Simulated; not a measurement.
A nudged elastic band was laid between two geometries of H4Si + H5NSi (12 atoms, charge 0, multiplicity 1).

Computed with RKS PBE0-D4/6-31G*.

| Quantity | Value |
| --- | --- |
| movable images | 5 |
| climbing image | yes |
| spring | 5.0 eV/Å² |
| optimiser | quadratic models (default) |
| start path | through a guess of the saddle point |
| force threshold | 0.05 eV/Å |
| iteration limit | 60 |
| end points | relaxed |

Image 0:

```xyz
12
Properties=species:S:1:pos:R:3
Si 0.329 0.123 -0.194
H 0.716 -0.424 1.134
H 1.590 0.328 -0.973
H -0.336 1.446 -0.069
H -0.509 -0.841 -0.956
N -2.208 -0.350 1.406
H -2.842 -0.733 0.715
Si -2.668 1.144 2.177
H -3.825 1.065 3.126
H -1.491 1.636 2.945
H -3.033 2.103 1.099
H -1.863 -1.096 1.998
```

Image 6:

```xyz
12
Properties=species:S:1:pos:R:3
Si -0.452 0.496 -0.395
H -0.672 -2.310 2.663
H 0.579 1.264 0.353
H -0.746 1.227 -1.665
H 0.074 -0.847 -0.771
N -1.828 0.313 0.652
H -2.507 -0.384 0.367
Si -2.326 1.363 1.946
H -2.916 0.557 3.053
H -1.115 2.083 2.423
H -3.347 2.377 1.546
H -0.884 -1.738 2.235
```

Which bonds break or form, and what moves?

Bonds broken: Si1–H2, N6–H12. Bonds formed: Si1–N6, H2–H12. H4Si + H5NSi becomes H2 + H7NSi2.

Give the energies along the band, and the barrier.

The run converged. The highest image is number 2 of 0 to 6, 1.95 eV above the first end and 2.10 eV above the last; the last end lies 0.15 eV below the first. Neighbouring images differ by up to 1.7 eV, so the band resolves the path poorly. A vibrational analysis at the climbing image gives one clearly imaginary mode, 1429i cm⁻¹: a first-order saddle point. The orbitals stay closed-shell, which can raise the energy where a bond breaks towards radicals; this wasn't checked here.

| image | path coordinate (Å) | energy (eV) | Si1–H2 (Å) | N6–H12 (Å) | Si1–N6 (Å) |
| --- | --- | --- | --- | --- | --- |
| 0 | 0.00 | 0.00 | 1.49 | 1.01 | 3.04 |
| 1 | 1.60 | 0.40 | 1.50 | 1.01 | 2.72 |
| 2 | 3.19 | 1.95 | 1.88 | 1.21 | 1.91 |
| 3 | 4.08 | 0.25 | 2.53 | 1.96 | 1.76 |
| 4 | 4.97 | -0.12 | 3.30 | 2.55 | 1.74 |
| 5 | 5.86 | -0.15 | 3.83 | 2.79 | 1.74 |
| 6 | 6.75 | -0.15 | 4.16 | 2.76 | 1.74 |

What is the geometry of the highest image?


```xyz
12
Properties=species:S:1:pos:R:3
Si -0.367 0.099 -0.060
H 0.058 -1.185 1.238
H 0.781 0.872 0.480
H -1.062 1.138 -0.925
H -0.105 -0.983 -1.044
N -1.862 -0.107 1.106
H -2.627 -0.598 0.639
Si -2.388 1.247 2.147
H -3.443 0.754 3.069
H -1.180 1.664 2.898
H -2.915 2.375 1.338
H -1.031 -0.876 1.521
```

Time of the run: 6.3 min on 1 thread of Arm Neoverse V2, on a shared host, peak memory 0.14 GiB.
